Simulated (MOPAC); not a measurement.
**BF2 (SMILES F[B]F) at PM6**

Aim: the vertical ionisation energy of BF2 at PM6, from 2 runs. 

The results are computed with MOPAC 23.2.5.

9 further runs of the same task are left out: 9 set aside as unsound or not needed.

**1. The system as given**

BF2 has 3 atoms, charge 0, and is taken as a doublet. As SMILES, `F[B]F`. Geometry: optimised at PM6.

Bond lengths: F1–B2 1.303 Å, B2–F3 1.303 Å. Angles: F1–B2–F3 119.0°.

**2. The harmonic vibrations at PM6**

Input file bf2.mop:

```
UHF DOUBLET FORCE THERMO(200,600,200) PM6 AUX(PRECISION=6) THREADS=1
BF2 frequencies

F      0.489396 +1    -1.037086 +1     0.161409 +1
B      0.278821 +1     0.248840 +1     0.187102 +1
F     -0.806619 +1     0.722328 +1    -0.357124 +1
```

Run with:

```console
mopac bf2.mop
```

bf2.out:

```text
MOPAC v23.2.5
PM6 CALCULATION RESULTS
[...]
           Empirical Formula: F2 B  =     3 atoms
      MOLECULAR POINT GROUP   :   C2v
[...]
 DIPOLE           X         Y         Z       TOTAL
 POINT-CHG.     0.922    -1.564     0.000     1.815
 HYBRID        -0.331     0.562     0.000     0.652
 SUM            0.591    -1.003     0.000     1.164
          GRADIENT NORM =   0.02585
[...]
          ZERO POINT ENERGY       4.127 KCAL/MOL
[...]
 FREQUENCY           359.69         B 2 -- F 3         +50.0% (103.1%)      1.8%
[...]
 FREQUENCY          1113.93         B 2 -- F 3         +50.0% ( 79.0%)     65.1%
[...]
 FREQUENCY          1413.04         B 2 -- F 3         +50.0% ( 87.5%)     86.8%
[...]
   TEMP. (K)   PARTITION FUNCTION   H.O.F.    ENTHALPY  HEAT CAPACITY ENTROPY
                                   KCAL/MOL   CAL/MOLE    CAL/K/MOL  CAL/K/MOL
 298.00  VIB.     0.1221D+01                   239.0086     1.9237     1.1984
         ROT.     0.3642D+04                   888.2803     2.9808    19.2763
         INT.     0.4445D+04                  1127.2889     4.9045    20.4746
         TRA.     0.3296D+27                  1480.4672     4.9680    37.5776
         TOT.                     -134.384    2607.7560     9.8725    58.0523
 200.00  VIB.     0.1082D+01                    84.8382     1.2201     0.5803
         ROT.     0.2002D+04                   596.1613     2.9808    18.0876
[...]
           FORCE CONSTANT IN CARTESIAN COORDINATES (Millidynes/A)
    ATOM   CHEMICAL       X               Y               Z
   NUMBER   SYMBOL  FORCE CONSTANT  FORCE CONSTANT  FORCE CONSTANT
      1       F        6.758511        0.309081        0.001082
      2       B        7.909225        5.491402        0.005878
      3       F        1.943028        5.124564        0.001082
[...]
 * JOB ENDED NORMALLY *
[...]
```

Wall time 0.04 s (1 thread of Arm Neoverse V1, shared host).

**3. The singlet cation: a single-point energy at PM6**

Input file mol.mop:

```
PM6 DISP CHARGE=1 1SCF AUX(PRECISION=6) T=10M THREADS=1
BF2

F      0.489396 +1    -1.037086 +1     0.161409 +1
B      0.278821 +1     0.248840 +1     0.187102 +1
F     -0.806619 +1     0.722328 +1    -0.357124 +1
```

Run with:

```console
mopac mol.mop
```

mol.out (excerpt; [...] marks lines left out):

```text
MOPAC v23.2.5
PM6 CALCULATION RESULTS
[...]
           Empirical Formula: F2 B  =     3 atoms
      MOLECULAR POINT GROUP   :   C2v
[...]
     SCF FIELD WAS ACHIEVED
[...]
                              SUM =         73.04625 KCAL/MOL = FINAL HEAT OF FORMATION
          TOTAL ENERGY            =       -990.20707 EV
          ELECTRONIC ENERGY       =      -1592.10594 EV
          CORE-CORE REPULSION     =        601.89887 EV
          COSMO AREA              =         69.48 SQUARE ANGSTROMS
          COSMO VOLUME            =         51.40 CUBIC ANGSTROMS
          IONIZATION POTENTIAL    =         22.580960 EV
          HOMO LUMO ENERGIES (EV) =        -22.581 -8.899
          NO. OF FILLED LEVELS    =          8
          MOLECULAR WEIGHT        =         48.8068         POINT GROUP:  C2v
[...]
                             CARTESIAN COORDINATES
   1    F        0.489396000    -1.037086000     0.161409000
   2    B        0.278821000     0.248840000     0.187102000
   3    F       -0.806619000     0.722328000    -0.357124000
           Empirical Formula: F2 B  =     3 atoms
      MOLECULAR POINT GROUP   :   C2v
[...]
              NET ATOMIC CHARGES AND DIPOLE CONTRIBUTIONS
  ATOM NO.   TYPE          CHARGE      No. of ELECS.   s-Pop       p-Pop
    1          F          -0.141928        7.1419     1.95049     5.19143
    2          B           1.283850        1.7161     0.80705     0.90910
    3          F          -0.141922        7.1419     1.95049     5.19143
 DIPOLE           X         Y         Z       TOTAL
 POINT-CHG.     2.232     2.073     1.454     3.375
 HYBRID         0.632     0.587     0.411     0.955
 SUM            2.864     2.659     1.866     4.331
[...]
 * JOB ENDED NORMALLY *
[...]
```

Wall time 0.02 s (1 thread of Arm Neoverse V1, shared host).

**4. Outcome**

Level: PM6.

```
                                          quantity            value
                     run 2, PM6: heat of formation  -134.4 kcal/mol
            run 2, PM6: lowest harmonic wavenumber         360 cm⁻¹
           run 2, PM6: highest harmonic wavenumber        1413 cm⁻¹
                     run 2, PM6: zero-point energy      17.3 kJ/mol
                      singlet cation: total energy     -36.38944 Eh
                       singlet cation: HOMO energy        -22.58 eV
                       singlet cation: LUMO energy         -8.90 eV
                     singlet cation: HOMO–LUMO gap         13.68 eV
                 singlet cation: heat of formation    73.0 kcal/mol
vertical ionisation energy (to the singlet cation)         8.995 eV
```

**Reading.** Removing an electron at fixed nuclei costs 9.00 eV (207 kcal/mol). All 3 modes (run 2, PM6) are real, so the shape is a minimum at this level.
